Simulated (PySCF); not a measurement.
**`CC[C@@H]1C[P@@H]1=S`: 4 charge schemes on one density**

Compound: C4H9PS.
Z-matrix (Å and degrees, GFN2-xTB geometry), rows numbered from 1:
```
C 
C   1  1.5236
C   2  1.5082  1  110.88
C   3  1.5432  2  118.67  1   160.91
P   4  1.8218  3   65.19  2  -108.43
S   5  1.9347  3  127.24  4  -107.79
H   1  1.0881  2  110.86  3    59.73
H   1  1.0889  2  109.65  3   -60.15
H   1  1.0865  2  110.55  3  -179.82
H   2  1.0937  1  110.22  3  -121.53
H   2  1.0940  1  109.16  3   119.94
H   3  1.0850  2  114.31  1   -57.57
H   4  1.0814  3  117.35  5  -113.47
H   4  1.0839  3  115.66  5   108.26
H   5  1.3909  3  106.33  4    96.10
```

Density: PBE0/pcSseg-1 (PySCF); schemes: Mulliken, IAO, Hirshfeld and ESP-fitted. Isolated species at its GFN2-xTB geometry (one conformer only).

Problem. Tabulate the Mulliken, IAO, Hirshfeld and ESP-fitted charges.

Solution. In e:

```json
{"atom": "C1", "environment": "methyl carbon", "Mulliken": "-0.266", "IAO": "-0.416", "Hirshfeld": "-0.118", "ESP-fitted": "-0.301"}
{"atom": "C2", "environment": "chain CH2 carbon", "Mulliken": "-0.180", "IAO": "-0.248", "Hirshfeld": "-0.066", "ESP-fitted": "+0.030"}
{"atom": "C3", "environment": "sp3 carbon bound to phosphorus", "Mulliken": "-0.434", "IAO": "-0.309", "Hirshfeld": "-0.058", "ESP-fitted": "-0.076"}
{"atom": "C4", "environment": "sp3 carbon bound to phosphorus", "Mulliken": "-0.316", "IAO": "-0.494", "Hirshfeld": "-0.119", "ESP-fitted": "-0.384"}
{"atom": "P5", "environment": "phosphorus bonded to 2 C, S and H", "Mulliken": "+0.373", "IAO": "+0.835", "Hirshfeld": "+0.281", "ESP-fitted": "+0.104"}
{"atom": "S6", "environment": "sulfur bonded to P", "Mulliken": "-0.369", "IAO": "-0.545", "Hirshfeld": "-0.296", "ESP-fitted": "-0.311"}
{"atom": "H7", "environment": "methyl hydrogen", "Mulliken": "+0.106", "IAO": "+0.134", "Hirshfeld": "+0.038", "ESP-fitted": "+0.082"}
{"atom": "H8", "environment": "methyl hydrogen", "Mulliken": "+0.127", "IAO": "+0.147", "Hirshfeld": "+0.034", "ESP-fitted": "+0.074"}
{"atom": "H9", "environment": "methyl hydrogen", "Mulliken": "+0.120", "IAO": "+0.146", "Hirshfeld": "+0.045", "ESP-fitted": "+0.094"}
{"atom": "H10", "environment": "methylene hydrogen", "Mulliken": "+0.133", "IAO": "+0.140", "Hirshfeld": "+0.042", "ESP-fitted": "+0.037"}
{"atom": "H11", "environment": "methylene hydrogen", "Mulliken": "+0.127", "IAO": "+0.145", "Hirshfeld": "+0.036", "ESP-fitted": "+0.065"}
{"atom": "H12", "environment": "methine hydrogen", "Mulliken": "+0.152", "IAO": "+0.156", "Hirshfeld": "+0.051", "ESP-fitted": "+0.124"}
{"atom": "H13", "environment": "methylene hydrogen", "Mulliken": "+0.159", "IAO": "+0.166", "Hirshfeld": "+0.054", "ESP-fitted": "+0.168"}
{"atom": "H14", "environment": "methylene hydrogen", "Mulliken": "+0.170", "IAO": "+0.171", "Hirshfeld": "+0.057", "ESP-fitted": "+0.169"}
{"atom": "H15", "environment": "P–H hydrogen", "Mulliken": "+0.097", "IAO": "-0.028", "Hirshfeld": "+0.019", "ESP-fitted": "+0.126"}
```

Mean size of the charges over all atoms: IAO 0.272 e, Mulliken 0.209 e, ESP-fitted 0.143 e, Hirshfeld 0.087 e. Each set sums to the total charge, 0, to within 0.001 e. The Hirshfeld scheme divides the density at each point in proportion to the densities of the neutral, spherically averaged free atoms.

Lowest charge. The schemes don't all agree: Mulliken C3 (-0.434); IAO S6 (-0.545); Hirshfeld S6 (-0.296); ESP-fitted C4 (-0.384).

Highest charge. The schemes don't all agree: Mulliken P5 (+0.373); IAO P5 (+0.835); Hirshfeld P5 (+0.281); ESP-fitted H14 (+0.169).

Problem. How many electrons does the Hirshfeld scheme count on C2?

Solution. Z − q = 6 − (-0.066) = 6.066.

Problem. How closely do the schemes follow one another over all atoms?

Solution. Correlation coefficient and root-mean-square difference: IAO with Hirshfeld 0.96, 0.229 e; Mulliken with IAO 0.93, 0.150 e; Mulliken with Hirshfeld 0.87, 0.142 e; Mulliken with ESP-fitted 0.82, 0.135 e; IAO with ESP-fitted 0.78, 0.231 e; Hirshfeld with ESP-fitted 0.77, 0.114 e.

Problem. Sum the charges by element, for elements with more than one atom.

Solution. 
| element | atoms | Mulliken | IAO | Hirshfeld | ESP-fitted |
| --- | --- | --- | --- | --- | --- |
| C | 4 | -1.195 | -1.467 | -0.361 | -0.731 |
| H | 9 | +1.191 | +1.177 | +0.375 | +0.938 |

The run behind these numbers computed NMR shieldings as well. The run took 31 s of wall time on one thread, Arm Neoverse N1 (aarch64), shared host, and the process peaked at 0.68 GiB of memory.
